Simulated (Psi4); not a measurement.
# CH3B (SMILES B[CH]) at UMP2/def2-SVP (sweep point 8)

What is the vertical ionisation energy of CH3B at UMP2/def2-SVP (sweep point 8)? 

The results are computed with Psi4 1.11.

2 further runs of the same task are left out: 2 set aside as unsound or not needed.

### 1 Starting point

CH3B: 5 atoms, total charge 0, spin state triplet. As SMILES, `B[CH]`. The coordinates come from a GFN2-xTB relaxation.

Bond lengths: B1–C2 1.463 Å, B1–H3 1.182 Å, B1–H4 1.174 Å, C2–H5 1.068 Å. Angles: B1–C2–H5 150.8°, C2–B1–H3 120.4°, C2–B1–H4 121.9°, H3–B1–H4 117.7°.

### 2 A single-point energy at UMP2/def2-SVP (sweep point 8)

The input, run.py:

```python
import psi4

psi4.set_memory('1600 MB')
psi4.set_num_threads(1)
psi4.set_output_file('psi4.out', False)

mol = psi4.geometry("""
0 3
B     -0.352450    -0.401400    -0.071360
C      0.507540     0.779550    -0.141970
H     -0.308550    -1.118250     0.866820
H     -1.104620    -0.672740    -0.931370
H      1.258080     1.412850     0.277880
symmetry c1
""")

psi4.set_options({
    'basis': 'def2-SVP',
    'reference': 'uhf',
    'puream': True,
    'scf_type': 'pk',
    'num_frozen_docc': 2,
    'mp2_type': 'conv',
    'maxiter': 150,
})

result = psi4.energy('mp2')
print(f'mp2 energy: {result:.10f} Eh')
for k, v in sorted(psi4.core.scalar_variables().items()):
    print(f'{k:45s} {v:18.10f}')
```

On the command line:

```sh
$ python run.py
```

psi4.out:

```text
[...]
  Running in c1 symmetry.
[...]
  Nuclear repulsion =   22.748848453748341
[...]
  Multiplicity = 3
[...]
  Nalpha       = 8
  Nbeta        = 6
[...]
    Number of basis functions: 43
[...]
   @UHF iter   1:   -64.09129888779216   -9.44945e-01   4.14386e-03 ADIIS/DIIS
[...]
   @UHF iter  13:   -64.14101277395102   -1.93268e-12   6.62310e-09 DIIS
[...]
   @S^2 Observed:                2.016508109E+00
[...]
    Orbital Energies [Eh]
    ---------------------
    Alpha Occupied:
       1A    -11.264880     2A     -7.604085     3A     -0.961361
       4A     -0.698125     5A     -0.565563     6A     -0.534504
       7A     -0.431865     8A     -0.390154
    Alpha Virtual:
       9A      0.120645    10A      0.206800    11A      0.250898
      12A      0.278075    13A      0.334680    14A      0.352988
      15A      0.411443    16A      0.495761    17A      0.582236
      18A      0.652050    19A      0.717820    20A      0.834830
      21A      0.881307    22A      0.913222    23A      0.924699
      24A      1.038159    25A      1.150734    26A      1.209162
[...]
  @UHF Final Energy:   -64.14101277395102
   => Energetics <=
    Nuclear Repulsion Energy =             22.7488484537483409
    One-Electron Energy =                -130.0102333480192272
    Two-Electron Energy =                  43.1203721203198711
    Total Energy =                        -64.1410127739510187
  UHF NO Occupations:
  HONO-2 :    6  A 1.9934140
  HONO-1 :    7  A 1.0000000
[...]
 Multipole Moments:
 ------------------------------------------------------------------------------------
     Multipole            Electronic (a.u.)      Nuclear  (a.u.)        Total (a.u.)
 ------------------------------------------------------------------------------------
 L = 1.  Multiply by 2.5417464519 to convert [e a0] to [Debye]
 Dipole X            :          0.2135540            0.0440709            0.2576249
 Dipole Y            :          0.5296052           -0.2968814            0.2327238
 Dipole Z            :         -0.3052621            0.4304268            0.1251647
 Magnitude           :                                                    0.3690490
[...]
	SCS-MP2 Total Energy (a.u.)        :   -64.31283650605826
	SOS-MP2 Total Energy (a.u.)        :   -64.31485503224354
	SCSN-MP2 Total Energy (a.u.)       :   -64.20096165752233
[...]
	SOS-PI-MP2 Total Energy (a.u.)     :   -64.32822751365066
[...]
	MP2 Total Energy (a.u.)            :   -64.30879945368771
[...]
```

Standard output:

```text
mp2 energy: -64.3087994537 Eh
CURRENT CORRELATION ENERGY                         -0.1677866797
CURRENT ENERGY                                    -64.3087994537
CURRENT REFERENCE ENERGY                          -64.1410127740
DD SOLVATION ENERGY                                 0.0000000000
HF KINETIC ENERGY                                  64.0070569770
HF POTENTIAL ENERGY                              -128.1480697510
HF TOTAL ENERGY                                   -64.1410127740
HF VIRIAL RATIO                                     2.0020928286
MP2 CORRELATION ENERGY                             -0.1677866797
MP2 DOUBLES ENERGY                                 -0.1677866797
MP2 OPPOSITE-SPIN CORRELATION ENERGY               -0.1337248141
MP2 SAME-SPIN CORRELATION ENERGY                   -0.0340618657
MP2 SINGLES ENERGY                                  0.0000000000
MP2 TOTAL ENERGY                                  -64.3087994537
NUCLEAR REPULSION ENERGY                           22.7488484537
ONE-ELECTRON ENERGY                              -130.0102333480
PCM POLARIZATION ENERGY                             0.0000000000
PE ENERGY                                           0.0000000000
SCF ITERATION ENERGY                              -64.1410127740
SCF ITERATIONS                                     13.0000000000
SCF TOTAL ENERGY                                  -64.1410127740
SCS(N)-MP2 CORRELATION ENERGY                      -0.0599488836
SCS(N)-MP2 TOTAL ENERGY                           -64.2009616575
SCS-MP2 CORRELATION ENERGY                         -0.1718237321
SCS-MP2 TOTAL ENERGY                              -64.3128365061
SCS-MP2-VDW CORRELATION ENERGY                     -0.1881986948
SCS-MP2-VDW TOTAL ENERGY                          -64.3292114688
SOS-MP2 CORRELATION ENERGY                         -0.1738422583
SOS-MP2 TOTAL ENERGY                              -64.3148550322
SOS-PI-MP2 CORRELATION ENERGY                      -0.1872147397
SOS-PI-MP2 TOTAL ENERGY                           -64.3282275137
TWO-ELECTRON ENERGY                                43.1203721203
```

Wall time 2.1 s (1 thread of Intel Xeon Platinum 8488C (Sapphire Rapids), shared host); peak memory 0.2 GiB.

### 3 The doublet cation at the same level

The input, job.py:

```python
import psi4

psi4.set_memory(1600000000)
psi4.set_num_threads(1)
psi4.core.set_output_file('psi4.out', False)

geom = psi4.geometry("""
1 2
B     -0.352450    -0.401400    -0.071360
C      0.507540     0.779550    -0.141970
H     -0.308550    -1.118250     0.866820
H     -1.104620    -0.672740    -0.931370
H      1.258080     1.412850     0.277880
symmetry c1
""")

options = {'basis': 'def2-SVP', 'reference': 'uhf', 'puream': True, 'scf_type': 'pk', 'num_frozen_docc': 2, 'mp2_type': 'conv', 'maxiter': 150}
psi4.set_options(options)

energy_value = psi4.energy("mp2", molecule=geom)
print('E =', round(energy_value, 9))
for k, v in sorted(psi4.core.scalar_variables().items()):
    print(f'{k:45s} {v:18.10f}')
```

On the command line:

```sh
$ python job.py
```

psi4.out:

```text
[...]
  Running in c1 symmetry.
[...]
  Nuclear repulsion =   22.748848453748341
[...]
  Multiplicity = 2
[...]
  Nalpha       = 7
  Nbeta        = 6
[...]
    Number of basis functions: 43
[...]
   @UHF iter   1:   -63.72168055207283   -5.75326e-01   5.85613e-03 DIIS/ADIIS
[...]
   @UHF iter  17:   -63.79640681474258   -2.25953e-12   5.09630e-09 DIIS
[...]
   @S^2 Observed:                7.663128915E-01
[...]
    Orbital Energies [Eh]
    ---------------------
    Alpha Occupied:
       1A    -11.680482     2A     -7.890937     3A     -1.269015
       4A     -1.014799     5A     -0.833752     6A     -0.789418
       7A     -0.764285
    Alpha Virtual:
       8A     -0.294700     9A     -0.129294    10A     -0.027036
      11A      0.023057    12A      0.074721    13A      0.120319
      14A      0.134351    15A      0.178194    16A      0.249916
      17A      0.306344    18A      0.391756    19A      0.402461
      20A      0.558674    21A      0.591686    22A      0.664170
      23A      0.668685    24A      0.756079    25A      0.878390
[...]
  @UHF Final Energy:   -63.79640681474258
   => Energetics <=
    Nuclear Repulsion Energy =             22.7488484537483409
    One-Electron Energy =                -125.5279545733812938
    Two-Electron Energy =                  38.9826993048903745
    Total Energy =                        -63.7964068147425820
  UHF NO Occupations:
  HONO-2 :    5  A 1.9982455
  HONO-1 :    6  A 1.9940747
[...]
 Multipole Moments:
 ------------------------------------------------------------------------------------
     Multipole            Electronic (a.u.)      Nuclear  (a.u.)        Total (a.u.)
 ------------------------------------------------------------------------------------
 L = 1.  Multiply by 2.5417464519 to convert [e a0] to [Debye]
 Dipole X            :          0.4451169            0.0440709            0.4891878
 Dipole Y            :          0.8777501           -0.2968814            0.5808687
 Dipole Z            :         -0.3606363            0.4304268            0.0697905
 Magnitude           :                                                    0.7626164
[...]
	SCS-MP2 Total Energy (a.u.)        :   -63.96247709807875
	SOS-MP2 Total Energy (a.u.)        :   -63.95355924744070
	SCSN-MP2 Total Energy (a.u.)       :   -63.84349306611146
[...]
	SOS-PI-MP2 Total Energy (a.u.)     :   -63.97975131955705
[...]
	MP2 Total Energy (a.u.)            :   -63.95412072723849
[...]
```

The script printed:

```text
E = -63.954120727
CURRENT CORRELATION ENERGY                         -0.1577139125
CURRENT ENERGY                                    -63.9541207272
CURRENT REFERENCE ENERGY                          -63.7964068147
DD SOLVATION ENERGY                                 0.0000000000
HF KINETIC ENERGY                                  63.6689870293
HF POTENTIAL ENERGY                              -127.4653938441
HF TOTAL ENERGY                                   -63.7964068147
HF VIRIAL RATIO                                     2.0020012849
MP2 CORRELATION ENERGY                             -0.1577139125
MP2 DOUBLES ENERGY                                 -0.1577139125
MP2 OPPOSITE-SPIN CORRELATION ENERGY               -0.1309603606
MP2 SAME-SPIN CORRELATION ENERGY                   -0.0267535519
MP2 SINGLES ENERGY                                  0.0000000000
MP2 TOTAL ENERGY                                  -63.9541207272
NUCLEAR REPULSION ENERGY                           22.7488484537
ONE-ELECTRON ENERGY                              -125.5279545734
PCM POLARIZATION ENERGY                             0.0000000000
PE ENERGY                                           0.0000000000
SCF ITERATION ENERGY                              -63.7964068147
SCF ITERATIONS                                     17.0000000000
SCF TOTAL ENERGY                                  -63.7964068147
SCS(N)-MP2 CORRELATION ENERGY                      -0.0470862514
SCS(N)-MP2 TOTAL ENERGY                           -63.8434930661
SCS-MP2 CORRELATION ENERGY                         -0.1660702833
SCS-MP2 TOTAL ENERGY                              -63.9624770981
SCS-MP2-VDW CORRELATION ENERGY                     -0.1810060375
SCS-MP2-VDW TOTAL ENERGY                          -63.9774128522
SOS-MP2 CORRELATION ENERGY                         -0.1571524327
SOS-MP2 TOTAL ENERGY                              -63.9535592474
SOS-PI-MP2 CORRELATION ENERGY                      -0.1833445048
SOS-PI-MP2 TOTAL ENERGY                           -63.9797513196
TWO-ELECTRON ENERGY                                38.9826993049
```

It took 2.1 s on 1 thread of Intel Xeon Platinum 8488C (Sapphire Rapids), shared host; peak memory 0.2 GiB.

### 4 What came out

Level: UMP2/def2-SVP (sweep point 8), 2 core orbitals frozen.

```
                                                                  quantity         value
                                                triplet CH3B: total energy  -64.30880 Eh
  triplet CH3B: HOMO energy (Hartree–Fock orbitals) (highest over α and β)     -10.62 eV
   triplet CH3B: LUMO energy (Hartree–Fock orbitals) (lowest over α and β)       0.94 eV
                 triplet CH3B: correlation energy (2 core orbitals frozen)    -167.8 mEh
                           triplet CH3B: ⟨S²⟩ of the reference determinant         2.017
                                              doublet cation: total energy  -63.95412 Eh
doublet cation: HOMO energy (Hartree–Fock orbitals) (highest over α and β)     -20.80 eV
 doublet cation: LUMO energy (Hartree–Fock orbitals) (lowest over α and β)      -8.02 eV
               doublet cation: correlation energy (2 core orbitals frozen)    -157.7 mEh
                         doublet cation: ⟨S²⟩ of the reference determinant         0.766
                        vertical ionisation energy (to the doublet cation)      9.651 eV
```

In words: Removing an electron at fixed nuclei costs 9.65 eV (223 kcal/mol).
